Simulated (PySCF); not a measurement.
Gas-phase reaction: Al(CH3)2OH = AlH + O + C2H6

Energies from PySCF, thermal terms from the rigid-rotor harmonic-oscillator model, ideal gas at 1 bar. † marks an energy on the PBE0/def2-TZVP geometry and frequencies; other levels use their own. Open shells (unrestricted): O (multiplicity 3); the rest are closed-shell singlets. Spin-orbit splitting is ignored; it lowers the true energy and changes the entropy of O. Al(CH3)2OH: computed as isolated molecules; such fragments, hydroxides, amides, oligomers or adducts are transient or little studied in the gas.

| level | ΔH°(298 K), kJ |
|---|---|
| BLYP/def2-TZVP† | 758 |
| M06-2X/def2-TZVP† | … |
| PBE0/def2-TZVP | … |
| ωB97M-V/def2-TZVP† | 780 |
| ωB97X-V/def2-TZVP† | 783 |

Question: Some entries are withheld; supply them.

Answer: 
- M06-2X/def2-TZVP†, ΔH°(298 K), kJ: 793
- PBE0/def2-TZVP, ΔH°(298 K), kJ: 769
